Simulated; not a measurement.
# C3H6O: rigid torsion scan, by script

A script is to give a rigid torsion scan; the system is C3H6O. SMILES: CC1CO1.

Program: the Python package of the program. Level of theory: B3LYP/cc-pVDZ. These are calculated values, not measurements.

## 1. The structure

Bond lengths: C1–C2 1.487 Å, C2–C3 1.505 Å, C2–O4 1.432 Å, C3–O4 1.436 Å, C1–H5 1.095 Å, C1–H6 1.094 Å, C1–H7 1.094 Å, C2–H8 1.081 Å, C3–H9 1.083 Å, C3–H10 1.083 Å. Angles (14 of 19 angles, heavy atoms first): C1–C2–C3 121.3°, C1–C2–O4 114.5°, C3–C2–O4 58.5°, C2–C3–O4 58.2°, C2–O4–C3 63.3°, C1–C2–H8 113.7°, C3–C2–H8 119.3°, O4–C2–H8 118.2°, C2–C1–H5 112.1°, C2–C1–H6 110.2°, C2–C1–H7 110.1°, C2–C3–H9 119.1°, C2–C3–H10 118.4°, O4–C3–H9 117.5°.

No structure file is read: the coordinates are typed or built in the script.

## 2. Script

Input file run_torsion.py:

```python
# -*- coding: utf-8 -*-
"""Energy of C3H6O as one group turns about a bond."""

import warnings

import dft as az
from ase import Atoms


def main():
    warnings.simplefilter("ignore", az.DeckWarning)

    atoms = Atoms(["C", "C", "C", "O", "H", "H", "H", "H", "H", "H"], positions=[
        (-1.181, -0.0643, 0.3714),
        (0.0458, 0.4756, -0.2716),
        (1.3303, -0.3078, -0.2866),
        (1.1119, 0.7701, 0.6372),
        (-0.9477, -0.7416, 1.1996),
        (-1.7929, 0.7541, 0.7629),
        (-1.7775, -0.6158, -0.3617),
        (-0.1552, 1.1791, -1.0677),
        (1.3378, -1.3141, 0.1125),
        (2.0284, -0.1352, -1.0959),
    ])

    # start the scan from a relaxed geometry
    first = (
        az.Crystal.molecule_from_ase(atoms).calculation()
        .basis(gaussian="cc-pVDZ")
        .functional("b3lyp")
        .relax(force_tolerance=0.02, max_steps=80)  # relax until the tolerances are met
    )
    atoms.positions = first.run(threads=1).report["positions_ang"]

    start = atoms.get_dihedral(2, 1, 0, 4)
    energies = {}
    for turn in range(0, 121, 15):
        turned = atoms.copy()
        turned.set_dihedral(2, 1, 0, 4, start + turn, indices=[0, 4, 5, 6])
        calculation = (
            az.Crystal.molecule_from_ase(turned).calculation()
            .basis(gaussian="cc-pVDZ")
            .functional("b3lyp")
        )
        energies[round((start + turn) % 360)] = calculation.run(threads=1).report["free_energy_ev"]
    floor = min(energies.values())
    print("dihedral C2-C1-C0-H4 (deg)   E - E(min) (kcal/mol)")
    for angle, e in sorted(energies.items()):
        print(f"{angle:8d} {23.060548 * (e - floor):14.3f}  " + "#" * int(30 * (e - floor) / max(max(energies.values()) - floor, 1e-9)))


if __name__ == "__main__":
    main()
```

## 3. The input behind the calls

The engine receives this input (first run):

```yaml
crystal:
  periodic: [false, false, false]
  atoms:
    - { symbol: C, position_ang: [-1.181, -0.0643, 0.3714] }
    - { symbol: C, position_ang: [0.0458, 0.4756, -0.2716] }
    - { symbol: C, position_ang: [1.3303, -0.3078, -0.2866] }
    - { symbol: O, position_ang: [1.1119, 0.7701, 0.6372] }
    - { symbol: H, position_ang: [-0.9477, -0.7416, 1.1996] }
    - { symbol: H, position_ang: [-1.7929, 0.7541, 0.7629] }
    - { symbol: H, position_ang: [-1.7775, -0.6158, -0.3617] }
    - { symbol: H, position_ang: [-0.1552, 1.1791, -1.0677] }
    - { symbol: H, position_ang: [1.3378, -1.3141, 0.1125] }
    - { symbol: H, position_ang: [2.0284, -0.1352, -1.0959] }
basis:
  gaussian:
    orbitals: cc-pVDZ
hamiltonian:
  xc: b3lyp
relax:
  f_tol: 0.02
  max_steps: 80
```

## 4. The run

The run is started by

```console
$ python run_torsion.py
```

Standard output:

```text
dihedral C2-C1-C0-H4 (deg)   E - E(min) (kcal/mol)
      26          0.000
      41          0.406  ####
      56          1.337  ###############
      71          2.262  #########################
      86          2.624  ##############################
     101          2.201  #########################
     116          1.257  ##############
     131          0.359  ####
     146          0.019
```

It took 39 s on 1 thread of Arm Neoverse V2, shared host; peak memory 0.23 GiB.

Lines on the test bed's own set-up are left out of the output.

A comment line of the script is reworded here; the code is as run.

## 5. Path of the relaxation of run 0

Step by step:

```csv
step,E - E(step 1) (eV),largest force component (eV/Å)
1,0.0000,1.3560
2,-0.0678,0.4754
3,-0.0761,0.1120
4,-0.0764,0.0469
5,-0.0765,0.0104
```

Step 1 is the start.

Before: Bond lengths: C1–C2 1.487 Å, C2–C3 1.505 Å, C2–O4 1.432 Å, C3–O4 1.436 Å, C1–H5 1.095 Å, C1–H6 1.094 Å, C1–H7 1.094 Å, C2–H8 1.081 Å, C3–H9 1.083 Å, C3–H10 1.083 Å. Angles (14 of 19 angles, heavy atoms first): C1–C2–C3 121.3°, C1–C2–O4 114.5°, C3–C2–O4 58.5°, C2–C3–O4 58.2°, C2–O4–C3 63.3°, C1–C2–H8 113.7°, C3–C2–H8 119.3°, O4–C2–H8 118.2°, C2–C1–H5 112.1°, C2–C1–H6 110.2°, C2–C1–H7 110.1°, C2–C3–H9 119.1°, C2–C3–H10 118.4°, O4–C3–H9 117.5°.

After: Bond lengths: C1–C2 1.507 Å, C2–C3 1.472 Å, C2–O4 1.435 Å, C3–O4 1.434 Å, C1–H5 1.101 Å, C1–H6 1.102 Å, C1–H7 1.103 Å, C2–H8 1.100 Å, C3–H9 1.098 Å, C3–H10 1.097 Å. Angles (14 of 19 angles, heavy atoms first): C1–C2–C3 122.3°, C1–C2–O4 116.7°, C3–C2–O4 59.1°, C2–C3–O4 59.2°, C2–O4–C3 61.7°, C1–C2–H8 115.5°, C3–C2–H8 117.1°, O4–C2–H8 113.5°, C2–C1–H5 110.7°, C2–C1–H6 110.6°, C2–C1–H7 110.8°, C2–C3–H9 119.3°, C2–C3–H10 120.0°, O4–C3–H9 115.4°.

Run 0 is this relaxation; the runs after it count from 1.

## 6. What each run gave

One row for each of the 9 runs:

| run | turn (°) | energy from run 1 (eV) | SCF cycles | CPU time (s) |
| --- | --- | --- | --- | --- |
| 1 | 0 | 0.0000 | 16 | 2.4 |
| 2 | 15 | 0.0176 | 16 | 2.4 |
| 3 | 30 | 0.0580 | 16 | 2.2 |
| 4 | 45 | 0.0981 | 17 | 2.2 |
| 5 | 60 | 0.1138 | 16 | 2.1 |
| 6 | 75 | 0.0955 | 16 | 2.1 |
| 7 | 90 | 0.0545 | 16 | 2.3 |
| 8 | 105 | 0.0156 | 16 | 2.3 |
| 9 | 120 | 0.0008 | 16 | 2.4 |

## 7. What came out

```
              quantity     value
         runs compared         9
       range of energy  0.114 eV
lowest point, turn (°)         0
```

**Reading.** The lowest point lies at a turn of 0°, the highest 0.114 eV (11.0 kJ/mol) above it at 60°. The grid can miss the true lowest and highest points, and the rest of the molecule is held rigid. Run 0: After 4 moves the largest shift is 0.070 Å, of atom 9 (H). What to keep in mind:
- The scan is rigid and the energies are electronic, in a modest basis. With rigid groups the curve can differ much from the relaxed path, the start wasn't checked as a minimum of this torsion, and equivalent turns needn't return to the same energy.
- b3lyp holds the VWN-RPA fit, as in Gaussian; the form of ORCA and Turbomole is b3lyp5.
